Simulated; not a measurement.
Spin states of [BeH]+ ([BeH+]). Each multiplicity (1, 3) was relaxed separately, from its own PBE0/def2-TZVP geometry; that of the singlet:

```xyz
2

Be     0.4642     0.1034    -0.4626
H     -0.4642    -0.1034     0.4626
```

Charge 1. Energies are electronic, without zero-point terms. Only these multiplicities were tried. The multiplicity alone is fixed; the spatial state is the one that the search reached.

Results with CCSD(T)/def2-TZVP (unrestricted):

| state | ΔE (kcal/mol) | <S²> of the reference | point group | bonding | Hessian |
|---|---|---|---|---|---|
| singlet | 0.0 | 0.00 | C∞v | same bonds | minimum |
| triplet | 68.1 | 2.00 | C∞v | complex of Be + H (closest contact Be···H 3.2 Å, total charge +1) | minimum of the loosely bound pieces |

- singlet: Bond lengths (Å): Be1–H2 1.325.
- triplet: Shortest distance (Å): Be1···H2 3.16.

triplet: Which piece holds the charge and spin is not read from the run.
triplet: Distances between the pieces and their soft modes are only loosely converged.
